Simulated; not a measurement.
The same path of FH3Si + H2O (8 atoms, charge 0, multiplicity 1) was run twice with different band settings. Lost on the way: Si1–H2, O6–H8. Made: Si1–O6, H2–H8.

All numbers below come from RKS PBE0-D4/cc-pVDZ.

Relaxed end points:

```xyz
8
Properties=species:S:1:pos:R:3
Si 0.335 -0.083 -0.090
H 0.455 -0.762 1.233
H 1.697 0.330 -0.554
F -0.493 1.350 0.095
H -0.327 -0.918 -1.129
O -2.386 -0.451 0.804
H -2.309 -0.465 1.766
H -2.298 0.492 0.597
```

```xyz
8
Properties=species:S:1:pos:R:3
Si -0.250 0.125 -0.840
H -0.876 -0.436 3.627
H 1.158 -0.103 -0.427
F -0.481 1.741 -1.039
H -0.629 -0.501 -2.141
O -1.191 -0.447 0.417
H -2.143 -0.448 0.260
H -0.914 -0.438 2.864
```

Common settings: movable images 9; climbing image yes; spring 5.0 eV/Å²; optimiser quadratic models (default); start path through a guess of the saddle point; iteration limit 60; end points relaxed.

| run | force threshold |
| --- | --- |
| 1 | 0.03 eV/Å |
| 2 | 0.2 eV/Å |

Question: What does each run give, and how far can it be trusted?

Answer: Run 1: converged after 37 iterations, highest image 1.370 eV above the first end. The profile has 2 maxima (images 1, 6) with wells between them (image 2): this band takes more than one step, which may be the mechanism or a detour left from its start path. Neighbouring images differ by up to 1.8 eV, so the band resolves the path poorly. A vibrational analysis at the climbing image gives one clearly imaginary mode, 1216i cm⁻¹: a first-order saddle point.
Run 2: converged after 21 iterations, highest image 1.376 eV above the first end. The threshold of 0.2 eV/Å is loose, so the images may lie well off the minimum-energy path. The profile has 2 maxima (images 1, 5) with wells between them (image 2): this band takes more than one step, which may be the mechanism or a detour left from its start path. Neighbouring images differ by up to 1.7 eV, so the band resolves the path poorly. The order of the point at the top wasn't checked.
The orbitals stay closed-shell, which can raise the energy where a bond breaks towards radicals; this wasn't checked here.

Wall-clock times: PBE0-D4/cc-pVDZ relaxation (2 runs, 8 atoms), 47 to 68 s each; PBE0-D4/cc-pVDZ vibrational analysis, 77 s; PBE0-D4/cc-pVDZ path search (2 runs, 8 atoms), 7.2 to 12 min each. They ran on one thread of Arm Neoverse V1. Launch command: `dft run input.yaml --threads 1 --pin off --max-ram 2048MiB --backend cpu --events-out ev --progress --plain --runs-dir out`. This isn't a like-for-like benchmark. The hosts were shared with other jobs. The program was a development build.
